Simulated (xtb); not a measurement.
xtb input:

```bash
xtb mol.xyz --gfn 2 --sp --chrg -1 --uhf 0
```
mol.xyz:
```
8

C      1.53627673     0.57214827     0.32255110
C      0.05198928     0.83817034     0.12503813
S     -0.85436042    -0.66617625    -0.25128999
H     -1.61383760    -0.85876183     0.86582543
H     -0.11397751     1.50680258    -0.72768466
H      2.07101338     1.53091325     0.40204664
H      1.72829395     0.03199031     1.26074749
H      2.06867853    -0.01403613    -0.46583059
```

### Question
Predict the final energy.

### Answer
-10.19511 Eh (GFN2-xTB).
